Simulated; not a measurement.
Input for the program: R-CCSD(T)/aug-cc-pVDZ on CH4O (SMILES CO) with ghost functions, monomers drawn apart or pushed together.

Input:
```yaml
crystal:
  periodic: [false, false, false]
  atoms:
    - {symbol: C, position_ang: [0.06429534, 0.27470179, 4.41004598]}
    - {symbol: O, position_ang: [0.82488662, -0.70939727, 3.72899387]}
    - {symbol: H, position_ang: [0.48980053, 1.27862346, 4.29705342]}
    - {symbol: H, position_ang: [0.07713725, 0.01502304, 5.46814509]}
    - {symbol: H, position_ang: [-0.97828962, 0.29921268, 4.07300749]}
    - {symbol: H, position_ang: [0.78855894, -0.51981918, 2.78363619]}
basis:
  gaussian:
    orbitals: aug-cc-pVDZ
    ghost_atoms:
      - {symbol: C, position_ang: [0.34100147, 0.38003799, 0.13680047]}
      - {symbol: C, position_ang: [-0.40149892, -0.53759246, 0.33834590]}
      - {symbol: H, position_ang: [0.99740560, 1.19484969, -0.05179119]}
      - {symbol: H, position_ang: [-1.05679938, -1.35443895, 0.52284683]}
magnetization: {spin_polarized: false}
correlation: {method: ccsd_t, electrons: outside_noble_gas}
scf: {lower_state_search: off}
```

Question: What total energy does the run end on?

Answer: -115.4558 hartree (reference determinant -115.0615, T1 diagnostic 0.011).

Question: How many basis functions does it have, and what does it roughly cost on one machine?

Answer: 146 functions; roughly 13 core-seconds.
